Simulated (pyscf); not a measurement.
F–SiH(F)–F + HF → F–SiH₂–F + F–F, a four-centre exchange (singlet surface; F–Si, F–H broken, H–Si, F–F formed). Structures and frequencies: ωB97X-D3(BJ)/def2-SVP in PySCF. Energies in kcal/mol from the separated reactants.

Small-basis levels: PySCF, no dispersion term, spherical d functions. AM1 to PM7: differences of heats of formation from MOPAC, which are fitted to 298 K values and so differ in kind from electronic energies by zero-point and thermal terms. Cost: rough CPU time at the saddle relative to B3LYP/6-31G*, from one job on a shared machine.

```csv
level,barrier,reaction energy,cost
HF/STO-3G,190.3,+53.5,0.04
HF/3-21G,207.0,+137.3,0.07
HF/6-31G*,231.0,+164.4,0.10
MP2/6-31G*,167.6,+161.3,0.1
PBE/6-31G*,136.3,+140.7,2
B3LYP/STO-3G,103.1,+40.8,0.7
B3LYP/LANL2DZ,151.0,+130.2,0.8
B3LYP/6-31G*,157.5,+146.7,1
B3LYP/6-311+G**,[?],+159.8,2
PBE/def2-SVP,141.9,+145.7,1
B3LYP/def2-SVP,163.3,+151.4,1
PM3,[?],+146.6,–
ωB97M-D3(BJ)/def2-TZVP,[?],+163.4,–
```

Q: What belongs in the gaps?

A: 
- B3LYP/6-311+G**, barrier: 168.5
- PM3, barrier: 170.4
- ωB97M-D3(BJ)/def2-TZVP, barrier: 183.2

Against the last row the barrier runs from -80.1 (B3LYP/STO-3G) to +47.8 kcal/mol (HF/6-31G*). At PBE/6-31G*, PBE/def2-SVP this geometry lies under one side, so the entry may be no barrier of that level: it is a single point on another level's saddle. ωB97M-D3(BJ)/def2-TZVP has limits of its own. At the saddle there is also a short F–Si contact that neither side keeps. The same reactants can far more easily swap fluorine atoms, an identity exchange that gives back F–SiH(F)–F + HF (barrier +26.1 kcal/mol at ωB97M-D3(BJ)/def2-TZVP, against +183.2 kcal/mol here). This is the saddle that the search found; another between the same sides may lie lower. The closed-shell solution at the saddle is unstable to symmetry breaking (at ωB97X-D3(BJ)/def2-SVP), while those of the separated molecules are stable. A lower broken-symmetry state therefore exists at the saddle, and the DFT barriers here, which are for the closed-shell state, may be too high.
